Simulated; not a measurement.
Program: an electronic-structure code.

Input:

```yaml
crystal:
  periodic: [false, false, false]
  atoms:
    - { symbol: Al, position_ang: [0.058156, -0.111434, -0.112698] }
    - { symbol: H, position_ang: [0.071005, -0.675706, 1.372563] }
    - { symbol: "N", position_ang: [1.594633, -0.159199, -1.008067] }
    - { symbol: H, position_ang: [2.493344, -0.424321, -0.615676] }
    - { symbol: H, position_ang: [1.715289, 0.127839, -1.974995] }
    - { symbol: H, position_ang: [-1.264262, 0.227649, -0.912277] }
    - { symbol: Cl, position_ang: [-0.004606, 2.54744, 1.316925] }
    - { symbol: H, position_ang: [0.05134, 1.848131, 2.402226] }
basis:
  gaussian: { orbitals: def2-SVP }
hamiltonian:
  xc: b3lyp
  dispersion: d4
neb:
  order_check: false
  images: 5
  f_tol: 0.03
  max_iterations: 8
  optimiser: fire
  climbing: immediate
  final_atoms:
    - { symbol: Al, position_ang: [0.04475863, 0.70120354, -0.47045503] }
    - { symbol: H, position_ang: [0.1062745, -0.19696281, 2.39498057] }
    - { symbol: "N", position_ang: [1.58581575, 0.0622798, -1.05091867] }
    - { symbol: H, position_ang: [1.71939484, -0.86682037, -1.43942049] }
    - { symbol: H, position_ang: [2.46732969, 0.5675051, -1.04078324] }
    - { symbol: H, position_ang: [-1.28108542, -0.13294643, -0.55652028] }
    - { symbol: Cl, position_ang: [0.03430183, 2.68535613, 0.27230666] }
    - { symbol: H, position_ang: [6.03810917, 6.56078404, 8.35881148] }
  initial_path: idpp
```

Command:

```bash
$ dft run input.yaml --threads 1 --pin off --max-ram 2048MiB --backend cpu --events-out ev --progress --plain --runs-dir out
```

What happens when this is run, and what is wrong with the input?

One atom of the last end point was typed 6 Å (or 6 cell lengths) along each axis away from where it belongs. The program accepted the input, but its numbers aren't properties of this system. The calculation hadn't finished when its time ran out.

```
NEB end point (image 0): max|allowed force component| = 2.154e-2 eV/Å (the criterion of neb.relax_end_points is 1.000e-2)
WARN: NEB end point (image 6): max|allowed force component| = 4.272e-1 eV/Å (the criterion of neb.relax_end_points is 1.000e-2). That is over neb.f_tol: it is no minimum, so the barrier can be far off. Relax it first
NEB iter   1: max|band force component| = 2.819e0 eV/Å  barrier→ = 6.3097 eV  barrier← = 0.2204 eV  CI = image 3  Δτ_max = 0.0422 Å  (710 SCF iters)
NEB iter   2: max|band force component| = 2.479e0 eV/Å  barrier→ = 6.0998 eV  barrier← = 0.0105 eV  CI = image 3  Δτ_max = 0.0785 Å  (316 SCF iters)
NEB iter   3: max|band force component| = 1.896e0 eV/Å  barrier→ = 5.9743 eV  barrier← = -0.1150 eV  CI = image 5  Δτ_max = 0.1058 Å  (319 SCF iters)
NEB iter   4: max|band force component| = 1.742e0 eV/Å  barrier→ = 5.9696 eV  barrier← = -0.1197 eV  CI = image 5  Δτ_max = 0.0257 Å  (314 SCF iters)
Error: SIGTERM received: run cancelled behind 385 evaluations of the mean field
```

Run time: the B3LYP-D4/def2-SVP path search behind this (8 atoms in its input) was stopped at its time limit after 90 s of wall time on one thread of Arm Neoverse V1, with a peak memory of 0.15 GiB. The host was shared with other jobs. The program was a development build.
